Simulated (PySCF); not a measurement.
Gas-phase reaction: 4 CHF₂ + 3 H₂CSiH₂ = (CH₃)₂SiF₂ + 2 SiHF₃ + C₅H₈ (cyclic)

Energies from PySCF (xtb for GFN2), thermal terms from the rigid-rotor harmonic-oscillator model, ideal gas at 1 bar. † marks an energy on the PBE0/def2-TZVP geometry and frequencies; other levels use their own. 6-31G* has spherical d functions here. Open shells (unrestricted): CHF₂ (multiplicity 2); the rest are closed-shell singlets. GFN2 has no spin-polarisation term. B3LYP is the form with VWN-RPA correlation. CHF₂, H₂CSiH₂: computed as isolated molecules; such fragments, hydroxides, amides, oligomers or adducts are transient or little studied in the gas. The harmonic model lacks anharmonicity and excited electronic states, which grow with temperature; levels with a mode under 35 cm⁻¹ are left out. Internal rotation in (CH₃)₂SiF₂ is treated as a harmonic vibration of one conformer, which makes the entropy rough.

ΔH° and ΔS° at 298 K: B3LYP/6-31G* -2658 kJ, -577 J/K; B3LYP/def2-TZVP† -2700 kJ, -575 J/K; BLYP/def2-TZVP† -2591 kJ, -575 J/K; GFN2-xTB -2724 kJ, -559 J/K; HF/6-31G* -2643 kJ, -576 J/K; M06-2X/def2-TZVP† -2857 kJ, -575 J/K.

Problem. With the heat capacities included, give log10 K (1 bar) at 600, 800, 1000, 1800, 2500 K from B3LYP/6-31G*, B3LYP/def2-TZVP†, BLYP/def2-TZVP†, GFN2-xTB, HF/6-31G*, M06-2X/def2-TZVP†.

Solution. 
```
T (K)  B3LYP/6-31G*  B3LYP/def2-TZVP†  BLYP/def2-TZVP†  GFN2-xTB  HF/6-31G*  M06-2X/def2-TZVP†
-----  ------------  ----------------  ---------------  --------  ---------  -----------------
600           201.1             204.9            195.4     207.8      199.9              218.6
800           143.2             146.1            139.0     148.3      142.4              156.4
1000          108.5             110.9            105.2     112.7      107.9              119.1
1800           47.2              48.6             45.5      49.7       46.9               53.2
2500           25.9              27.1             24.8      27.8       25.8               30.4
```
